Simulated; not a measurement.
A first try at a ranking of conformers of C2H7NO2, SMILES NCOCO, using the program's Python interface.

`conformers.py`:
```python
"""Conformer energies of C2H7NO2."""

import dft as az
from rdkit import Chem
from rdkit.Chem import AllChem

BASIS_SET = "def2-SVP"
FUNCTIONAL = "PBE0"
KGRID = (2, 2, 2)

rd = Chem.AddHs(Chem.MolFromSmiles("NCOCO"))
ids = list(AllChem.EmbedMultipleConfs(rd, numConfs=20, randomSeed=426, pruneRmsThresh=0.4))
field = [energy for _, energy in AllChem.MMFFOptimizeMoleculeConfs(rd)]
distinct = {round(e, 2): i for i, e in zip(ids, field)}
chosen = sorted(distinct.items())[:5]
found = []
for force_field, index in chosen:
    c2h7no2 = az.Crystal.molecule()
    for atom, xyz in zip(rd.GetAtoms(), rd.GetConformer(index).GetPositions()):
        c2h7no2 = c2h7no2.atom(atom.GetSymbol(), xyz.round(5).tolist())
    job = c2h7no2.calculation()
    job = job.basis(gaussian=BASIS_SET)
    job = job.functional(FUNCTIONAL)
    job = job.kpoints(*KGRID)
    found.append(job.run(threads=1, pin="off").report["free_energy_ev"])
print("conformer   MMFF (kcal/mol)   this level (eV)")
for (force_field, index), e in zip(chosen, found):
    print(f"{index:9d} {force_field - chosen[0][0]:17.2f} {(e - min(found)):17.3f}")
```

```console
$ python conformers.py
Traceback (most recent call last):
  File "conformers.py", line 25, in <module>
    found.append(job.run(threads=1, pin="off").report["free_energy_ev"])
                 ~~~~~~~^^^^^^^^^^^^^^^^^^^^^^
  ...
dft.RefusalError: invalid value for `basis.gaussian`: such a run doesn't read kpoints; remove what it names
```
(Library frames cut from the traceback.)

Find the fault and give the corrected script.

The fault: a molecule in a Gaussian basis takes no k-points. The correction:

```diff
--- before
+++ after
@@ -8,3 +8,2 @@
 FUNCTIONAL = "PBE0"
-KGRID = (2, 2, 2)
 
@@ -23,3 +22,2 @@
     job = job.functional(FUNCTIONAL)
-    job = job.kpoints(*KGRID)
     found.append(job.run(threads=1, pin="off").report["free_energy_ev"])
```

After the fix:

```console
$ python conformers.py
conformer   MMFF (kcal/mol)   this level (eV)
        6              0.00             0.000
        3              1.27             0.114
        5              2.65             0.148
        8              3.90             0.256
        7              4.51             0.155
```

The conformers keep their force-field geometries. Hardware and time: 5.1 s on 1 thread of AMD EPYC 9R45 96-Core Processor (Zen 5), on a shared host, peak memory 0.31 GiB.
